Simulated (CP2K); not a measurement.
**PO (Phosphorus monoxide) at AM1**

Aim: the vertical ionisation energy of PO (Phosphorus monoxide) at AM1, from 2 runs. 

Program for the calculation: CP2K 2026.2.

11 further runs of the same task are left out: 7 that didn't finish, 4 set aside as unsound or not needed.

### Step 1. Starting point

PO: 2 atoms, total charge 0, spin state doublet. As SMILES, `O=[P]`. The coordinates come from a PBE0-D4/def2-TZVP relaxation.

Bond lengths: O1–P2 1.474 Å.

### Step 2. A single-point energy at AM1

File molecule.xyz:

```xyz
2

O      0.000000     0.000000    -0.009450
P      0.000000     0.000000     1.464540
```

File run.inp:

```
&GLOBAL
 PROJECT run
 RUN_TYPE ENERGY
 PRINT_LEVEL MEDIUM
&END GLOBAL
&FORCE_EVAL
 METHOD QUICKSTEP
 &DFT
  CHARGE 0
  MULTIPLICITY 2
  LSD T
  &QS
   METHOD AM1
   EPS_DEFAULT 1.0E-10
   &SE
    &COULOMB
     CUTOFF [angstrom] 50
     RC_RANGE [angstrom] 0
    &END COULOMB
    &EXCHANGE
     CUTOFF [angstrom] 50
     RC_RANGE [angstrom] 0
    &END EXCHANGE
   &END SE
  &END QS
  # cluster boundary conditions
  &POISSON
   PERIODIC NONE
   POISSON_SOLVER ANALYTIC
  &END POISSON
  # SCF settings
  &SCF
   SCF_GUESS ATOMIC
   EPS_SCF 1.0E-07
   MAX_SCF 80
   &DIAGONALIZATION
    ALGORITHM STANDARD
   &END DIAGONALIZATION
   &MIXING
    METHOD DIRECT_P_MIXING
    ALPHA 0.4
   &END MIXING
  &END SCF
  # extra output
  &PRINT
   &MOMENTS
    PERIODIC F
    REFERENCE COM
    MAX_MOMENT 1
   &END MOMENTS
   &MO ON
    ENERGIES T
    OCCUPATION_NUMBERS T
    NDIGITS 6
    &EACH
     QS_SCF 0
    &END EACH
    ADD_LAST NUMERIC
   &END MO
   &HIRSHFELD OFF
   &END HIRSHFELD
  &END PRINT
 &END DFT
 # structure
 &SUBSYS
  &CELL
   ABC [angstrom] 10 10 11.5
   PERIODIC NONE
  &END CELL
  &TOPOLOGY
   COORD_FILE_NAME molecule.xyz
   COORD_FILE_FORMAT XYZ
   &CENTER_COORDINATES
   &END CENTER_COORDINATES
  &END TOPOLOGY
 &END SUBSYS
&END FORCE_EVAL
```

Run with:

```
$ OMP_NUM_THREADS=1 cp2k.psmp run.inp > run.out
```

Log:

```text
CP2K| version string:                                       CP2K version 2026.2
[...]
 GLOBAL| Method name                                                        CP2K
[...]
 GLOBAL| Run type                                                         ENERGY
[...]
                             - Atoms:                                          2
[...]
                             - Spherical basis functions:                      8
[...]
 Number of electrons:                                                          6
[...]
     1 P_Mix/Diag. 0.40E+00    0.0     0.52527713       -14.6386074232 -1.46E+01
[...]
    22 DIIS/Diag.  0.10E-06    0.0     0.00000006       -16.4297486934 -6.04E-14
  *** SCF run converged in    22 steps ***
  Core-core repulsion energy [eV]:                            244.31324745859979
  Core Hamiltonian energy [eV]:                              -727.72824125452223
  Two-electron integral energy [eV]:                           72.67759086698557
  Electronic energy [eV]:                                    -691.38944582102943
  Total energy [eV]:                                         -447.07619836242964
  Atomic reference energy [eV]:                               446.39610307749842
  Heat of formation [kcal/mol]:                               -15.68337109099614
[...]
 SE_DIPOLE| Moment [Debye]         -0.00000000       0.00000000      -0.96796709
 SE_DIPOLE| Derivative [a.u.]       0.00000000       0.00000000       0.00000000
 ENERGY| Total FORCE_EVAL ( QS ) energy [hartree]            -16.429748693384123
[...]
```

Wall time 0.28 s (1 thread of Arm Neoverse V1, shared host).

### Step 3. The singlet cation, same level

molecule.xyz is that of step 2.

File qs.inp:

```
&GLOBAL
   PROJECT_NAME qs
   RUN_TYPE ENERGY
   PRINT_LEVEL MEDIUM
&END GLOBAL

&FORCE_EVAL
   METHOD QUICKSTEP
   &DFT
      CHARGE 1
      &QS
         METHOD AM1
         EPS_DEFAULT 1.0E-10
         &SE
            &COULOMB
               CUTOFF [angstrom] 50
               RC_RANGE [angstrom] 0
            &END COULOMB
            &EXCHANGE
               CUTOFF [angstrom] 50
               RC_RANGE [angstrom] 0
            &END EXCHANGE
         &END SE
      &END QS
      &POISSON
         PERIODIC NONE
         POISSON_SOLVER ANALYTIC
      &END POISSON
      &SCF
         SCF_GUESS ATOMIC
         EPS_SCF 1.0E-07
         MAX_SCF 80
         &DIAGONALIZATION
            ALGORITHM STANDARD
         &END DIAGONALIZATION
         &MIXING
            METHOD DIRECT_P_MIXING
            ALPHA 0.4
         &END MIXING
      &END SCF
      &PRINT
         &MOMENTS
            PERIODIC F
            REFERENCE COM
            MAX_MOMENT 1
         &END MOMENTS
         &MO ON
            ENERGIES T
            OCCUPATION_NUMBERS T
            NDIGITS 6
            &EACH
               QS_SCF 0
            &END EACH
            ADD_LAST NUMERIC
         &END MO
         &HIRSHFELD OFF
         &END HIRSHFELD
      &END PRINT
   &END DFT
   &SUBSYS
      &CELL
         ABC 10 10 11.5
         PERIODIC NONE
      &END CELL
      &TOPOLOGY
         COORD_FILE_NAME molecule.xyz
         COORD_FILE_FORMAT XYZ
         &CENTER_COORDINATES
         &END CENTER_COORDINATES
      &END TOPOLOGY
   &END SUBSYS
&END FORCE_EVAL
```

Run with:

```
$ OMP_NUM_THREADS=1 cp2k.psmp qs.inp > qs.out
```

Log:

```text
CP2K| version string:                                       CP2K version 2026.2
[...]
 GLOBAL| Method name                                                        CP2K
[...]
 GLOBAL| Run type                                                         ENERGY
[...]
                             - Atoms:                                          2
[...]
                             - Spherical basis functions:                      8
[...]
 Number of electrons:                                                         10
[...]
     1 P_Mix/Diag. 0.40E+00    0.0     1.01497608       -14.0382368540 -1.40E+01
[...]
    16 DIIS/Diag.  0.81E-07    0.0     0.00000003       -16.1083033172  1.78E-14
  *** SCF run converged in    16 steps ***
  Core-core repulsion energy [eV]:                            244.31324745859979
  Core Hamiltonian energy [eV]:                              -694.17456074204858
  Two-electron integral energy [eV]:                           23.06417688510075
  Electronic energy [eV]:                                    -682.64247229949819
  Total energy [eV]:                                         -438.32922484089841
  Atomic reference energy [eV]:                               446.39610307749842
  Heat of formation [kcal/mol]:                               186.02664616807559
[...]
 SE_DIPOLE| Moment [Debye]         -0.00000000       0.00000000      -2.87935107
 SE_DIPOLE| Derivative [a.u.]       0.00000000       0.00000000       0.00000000
 ENERGY| Total FORCE_EVAL ( QS ) energy [hartree]            -16.108303317153332
[...]
```

Run time: 0.28 s. Hardware: 1 thread of Arm Neoverse V1, shared host.

### Step 4. Outcome

Level: AM1.

| quantity | value |
| --- | --- |
| doublet PO: total energy | -16.42975 Eh |
| doublet PO: dipole moment | 0.97 D |
| doublet PO: HOMO energy (highest over α and β) | -8.90 eV |
| doublet PO: heat of formation | -15.7 kcal/mol |
| singlet cation: total energy | -16.10830 Eh |
| singlet cation: HOMO energy | -18.89 eV |
| singlet cation: heat of formation | 186.0 kcal/mol |
| vertical ionisation energy (to the singlet cation) | 8.747 eV |

**Reading.** Removing an electron at fixed nuclei costs 8.75 eV (202 kcal/mol). 
